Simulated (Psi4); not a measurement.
**AlH5O (SMILES [H][Al]([H])([H])<-[OH2]) at wB97M-V/6-31G(d) (spherical functions, sweep point 4)**

Aim: the vertical electron affinity of AlH5O at wB97M-V/6-31G* (spherical functions, sweep point 4), from 2 runs. 

The results are computed with Psi4 1.11.

**1. The molecule**

AlH5O: 7 atoms, total charge 0, spin state singlet. SMILES: `[H][Al]([H])([H])<-[OH2]`. Geometry: a GFN2-xTB relaxation, a rough one for these elements and not checked as a minimum.

Bond lengths: Al1–O2 1.891 Å, O2–H3 0.965 Å, O2–H4 0.964 Å, Al1–H5 1.572 Å, Al1–H6 1.570 Å, Al1–H7 1.574 Å. Angles: Al1–O2–H3 124.8°, Al1–O2–H4 123.3°, O2–Al1–H5 95.5°, O2–Al1–H6 100.8°, O2–Al1–H7 95.1°, H3–O2–H4 111.4°, H5–Al1–H6 117.6°, H5–Al1–H7 120.1°, H6–Al1–H7 117.8°.

**2. The energy at wB97M-V/6-31G(d) (spherical functions, sweep point 4)**

File alh5o.in:

```
memory 1.6 GB

molecule {
  0 1
  Al     0.07213085    -0.11963856    -1.65917954
  O     -0.04712977     0.07201746     1.90684704
  H     -1.38838178    -0.60371081     2.94009260
  H      1.11108337     1.07370459     2.89371872
  H      3.03716783    -0.07579691    -1.84888914
  H     -1.39034710     2.35418301    -2.39906401
  H     -1.39452339    -2.70075878    -1.83352567
  units au
  symmetry c1
}

set {
  basis 6-31G*
  reference rks
  puream true
  scf_type pk
  dft_radial_points 99
  dft_spherical_points 590
}

e_tot = energy("wb97m-v")
print_variables()
```

Command:

```
psi4 -i alh5o.in -o alh5o.out -n 1
```

alh5o.out, shortened:

```text
[...]
  Running in c1 symmetry.
[...]
  Nuclear repulsion =   63.207489970542454
[...]
  Multiplicity = 1
[...]
  Nalpha       = 13
  Nbeta        = 13
[...]
    Number of basis functions: 42
[...]
   @RKS iter   1:  -320.46797947540136   -5.76849e-01   1.06686e-02 DIIS/ADIIS
[...]
   @RKS iter   7:  -320.55595261650438   -3.69226e-08   4.89883e-07 DIIS
[...]
    Orbital Energies [Eh]
    ---------------------
    Doubly Occupied:
       1A    -56.249355     2A    -19.450094     3A     -4.238473
       4A     -2.755013     5A     -2.749055     6A     -2.748875
       7A     -1.244544     8A     -0.751851     9A     -0.661511
      10A     -0.529572    11A     -0.456068    12A     -0.356698
      13A     -0.346773
[...]
  @RKS Final Energy:  -320.55595261650438
   => Energetics <=
    Nuclear Repulsion Energy =             63.2074899705424542
    One-Electron Energy =                -569.0760832237585873
    Two-Electron Energy =                 206.6637716374862066
    DFT Exchange-Correlation Energy =     -21.4591227855391047
    Empirical Dispersion Energy =           0.0000000000000000
    VV10 Nonlocal Energy =                  0.1079917847646259
    Total Energy =                       -320.5559526165043849
[...]
 Multipole Moments:
 ------------------------------------------------------------------------------------
     Multipole            Electronic (a.u.)      Nuclear  (a.u.)        Total (a.u.)
 ------------------------------------------------------------------------------------
 L = 1.  Multiply by 2.5417464519 to convert [e a0] to [Debye]
 Dipole X            :         -0.0152460           -0.0963490           -0.1115950
 Dipole Y            :          0.0218171            0.1666711            0.1884882
 Dipole Z            :          0.8135002            1.2985805            2.1120807
 Magnitude           :                                                    2.1234090
[...]
```

Wall time 52 s (1 thread of Intel Xeon Platinum 8488C (Sapphire Rapids), shared host); peak memory 1.4 GiB.

**3. The doublet anion, same level**

File input.inp:

```
memory 1.6 GB

molecule {
  -1 2
  Al     0.07213085    -0.11963856    -1.65917954
  O     -0.04712977     0.07201746     1.90684704
  H     -1.38838178    -0.60371081     2.94009260
  H      1.11108337     1.07370459     2.89371872
  H      3.03716783    -0.07579691    -1.84888914
  H     -1.39034710     2.35418301    -2.39906401
  H     -1.39452339    -2.70075878    -1.83352567
  units au
  symmetry c1
}

set reference uks
set puream true
set scf_type pk
set dft_radial_points 99
set dft_spherical_points 590
set maxiter 150

e = energy('wb97m-v/6-31G*')
print_variables()
```

Command:

```
psi4 input.inp input.out -n 1
```

input.out, shortened:

```text
[...]
  Running in c1 symmetry.
[...]
  Nuclear repulsion =   63.207489970542454
[...]
  Multiplicity = 2
[...]
  Nalpha       = 14
  Nbeta        = 13
[...]
    Number of basis functions: 42
[...]
   @UKS iter   1:  -320.33852894076989   -4.47399e-01   1.28652e-02 DIIS/ADIIS
[...]
   @UKS iter   9:  -320.49366271512173   -1.35990e-07   9.15090e-07 DIIS
[...]
   @S^2 Observed:                7.516210270E-01
[...]
    Orbital Energies [Eh]
    ---------------------
    Alpha Occupied:
       1A    -56.051958     2A    -19.202430     3A     -4.039228
       4A     -2.554535     5A     -2.550773     6A     -2.550640
       7A     -1.004146     8A     -0.510870     9A     -0.429277
      10A     -0.292966    11A     -0.267683    12A     -0.169486
      13A     -0.158697    14A      0.064354
    Alpha Virtual:
      15A      0.286369    16A      0.303105    17A      0.313841
      18A      0.377153    19A      0.388431    20A      0.461308
      21A      0.503558    22A      0.505072    23A      0.549948
      24A      0.744054    25A      0.795695    26A      0.884638
[...]
  @UKS Final Energy:  -320.49366271512173
   => Energetics <=
    Nuclear Repulsion Energy =             63.2074899705424542
    One-Electron Energy =                -574.5390725384131656
    Two-Electron Energy =                 212.2510351791467826
    DFT Exchange-Correlation Energy =     -21.5229457584860349
    Empirical Dispersion Energy =           0.0000000000000000
    VV10 Nonlocal Energy =                  0.1098304320882925
    Total Energy =                       -320.4936627151217294
[...]
 Multipole Moments:
 ------------------------------------------------------------------------------------
     Multipole            Electronic (a.u.)      Nuclear  (a.u.)        Total (a.u.)
 ------------------------------------------------------------------------------------
 L = 1.  Multiply by 2.5417464519 to convert [e a0] to [Debye]
 Dipole X            :          0.0513586           -0.0963490           -0.0449905
 Dipole Y            :         -0.1124081            0.1666711            0.0542630
 Dipole Z            :          0.4109541            1.2985805            1.7095346
 Magnitude           :                                                    1.7109872
[...]
```

Wall time 69 s (1 thread of Intel Xeon Platinum 8488C (Sapphire Rapids), shared host); peak memory 1.4 GiB.

**4. Summary of results**

Level: wB97M-V/6-31G* (spherical functions, sweep point 4).

| quantity | value |
| --- | --- |
| singlet AlH5O: total energy | -320.55595 Eh |
| singlet AlH5O: dipole moment | 5.40 D |
| singlet AlH5O: HOMO energy | -9.44 eV |
| singlet AlH5O: LUMO energy | 1.33 eV |
| singlet AlH5O: HOMO–LUMO gap | 10.77 eV |
| doublet anion: total energy | -320.49366 Eh |
| doublet anion: HOMO energy (highest over α and β) | 1.75 eV |
| doublet anion: LUMO energy (lowest over α and β) | 6.43 eV |
| doublet anion: ⟨S²⟩ | 0.752 |
| vertical electron affinity (to the doublet anion) | -1.695 eV |

The anion lies 1.69 eV (164 kJ/mol) above the neutral: the electron isn't bound at this level, and such a value depends on the basis. Without diffuse functions anions come out too high. The HOMO (doublet anion) lies at positive energy, 1.75 eV; only total energies tell whether the electron is bound.
